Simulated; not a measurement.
Chalcopyrite AgGaS₂, treated with rVV10 (PAW).

Input:

Input:
```yaml
crystal:
  lattice:
    - [-2.9045745946, 2.9045745946, 5.2897091725]
    - [2.9045745946, -2.9045745946, 5.2897091725]
    - [2.9045745946, 2.9045745946, -5.2897091725]
  atoms:
    - { symbol: Ga, position: [0.5, 0.5, 0.0] }
    - { symbol: Ga, position: [0.25, 0.75, 0.5] }
    - { symbol: Ag, position: [0.0, 0.0, 0.0] }
    - { symbol: Ag, position: [0.75, 0.25, 0.5] }
    - { symbol: S, position: [0.875, 0.8382068555, 0.4632068555] }
    - { symbol: S, position: [0.1617931445, 0.625, 0.0367931445] }
    - { symbol: S, position: [0.375, 0.4117931445, 0.5367931445] }
    - { symbol: S, position: [0.5882068555, 0.125, 0.9632068555] }
basis:
  ecutwfc: 520
  ecutrho_ratio: 4
  xc_grid: 2
kpoints:
  mp_grid: { grid: [8, 8, 8] }
  band_path:
    path:
      - [0.0, 0.0, 0.0]
      - [0.0, 0.0, 0.071429]
      - [0.0, 0.0, 0.142857]
      - [0.0, 0.0, 0.214286]
      - [0.0, 0.0, 0.285714]
      - [0.0, 0.0, 0.357143]
      - [0.0, 0.0, 0.428571]
      - [0.0, 0.0, 0.5]
      - [0.125, 0.125, 0.375]
      - [0.25, 0.25, 0.25]
      - [0.2, 0.3, 0.2]
      - [0.15, 0.35, 0.15]
      - [0.1, 0.4, 0.1]
      - [0.05, 0.45, 0.05]
      - [0.0, 0.5, 0.0]
      - [0.0, 0.4, 0.0]
      - [0.0, 0.3, 0.0]
      - [0.0, 0.2, 0.0]
      - [0.0, 0.1, 0.0]
      - [0.1, 0.1, -0.1]
      - [0.2, 0.2, -0.2]
      - [0.3, 0.3, -0.3]
      - [0.4, 0.4, -0.4]
      - [0.5, 0.5, -0.5]
      - [0.441792, 0.558208, -0.441792]
      - [0.383585, 0.616415, -0.383585]
      - [0.325377, 0.674623, -0.325377]
      - [-0.325377, 0.325377, 0.325377]
      - [-0.271148, 0.271148, 0.271148]
      - [-0.216918, 0.216918, 0.216918]
      - [-0.162689, 0.162689, 0.162689]
      - [-0.108459, 0.108459, 0.108459]
      - [-0.05423, 0.05423, 0.05423]
      - [-0.150755, 0.150755, 0.5]
      - [0.5, 0.5, -0.150755]
      - [0.5, 0.5, -0.238066]
      - [0.5, 0.5, -0.325377]
      - [0.5, 0.5, -0.412689]
    npoints: 1
hamiltonian:
  xc: { exchange: rpw86, correlation: pbe }
  dispersion: rvv10
  pseudopotentials: { kind: paw }
scf:
  occupations: { method: fermi_dirac, width: 0.01 }
  convergence: { dr2_threshold: 0.0000000008 }
output:
  forces: true
  stress: true
  eigenvalues: true
  write_bands: true
```

Output (set-up and result lines):

```
Crystal: 8 atoms, lattice volume = 178.508 Å³
Basis set: ecut = 520 eV, 4811 PW (Γ), exchange–correlation on 100×100×100 points (8 copies of the dense FFT grid, shifted against one another)
Bands: 53, of which v1, the nominal top of the filled ones, is band 44 counted from 1 (43 counted from 0)
Symmetry: 8 space group operations
Space group: I-42d (ITA 122), of the structure as read, at distance tolerance 5.6e-5 Å
k-points: 59 of 512 (time reversal used)
Functional: x = rpw86, c = pbe(β = 0.06672455060314922) + rvv10(b = 6.3, C = 0.0093)
SCF iter   1: F=—  HF=-26549.039789 eV  |F-HF|=—  |Δ(HF+E_count)|=         —  Δρ=7.31e-3  dr2=7.43e-2
SCF iter   2: F=—  HF=-26549.011022 eV  |F-HF|=—  |Δ(HF+E_count)|=   2.88e-2  Δρ=1.76e-3  dr2=4.69e-3
  ...
SCF iter   8: F=—  HF=-26549.009431 eV  |F-HF|=—  |Δ(HF+E_count)|=   9.38e-9  Δρ=1.62e-6  dr2=4.30e-9
SCF iter   9: F=-26549.009431 eV  HF=-26549.009431 eV  |F-HF|=1.42e-10  |Δ(HF+E_count)|=  4.18e-10  Δρ=3.52e-7  dr2=2.49e-10
SCF 1 converged in 9 iterations: F = -26549.009431 eV  dr2 = 2.49e-10
SCF converged after 9 iterations
Free energy (F): -26549.009431 eV
Internal energy: -26549.009431 eV  (E = F + TS)
E sigma→0 (E₀):  -26549.009431 eV
Fermi energy:    7.104840 eV
--- Forces (eV/Å), atoms counted from 1 ---
  atom   1  Ga     0.00000000    -0.00000000     0.00000000
  atom   2  Ga     0.00000000     0.00000000     0.00000000
  atom   3  Ag     0.00000000     0.00000000     0.00000000
  atom   4  Ag     0.00000000    -0.00000000     0.00000000
  atom   5  S      0.00000563     0.00000000     0.00000000
  atom   6  S     -0.00000000    -0.00000563     0.00000000
  atom   7  S     -0.00000563     0.00000000    -0.00000000
  atom   8  S     -0.00000000     0.00000563    -0.00000000
--- Stress (GPa, compression-positive) ---
        0.006019       0.000000       0.000000
        0.000000       0.006019       0.000000
        0.000000       0.000000       0.011318
  P = ⅓ Tr σ = 0.0078 GPa (0.078 kbar)
```

The PAW data were made under PBE.

Computing time: very roughly 2.2 core-minutes.
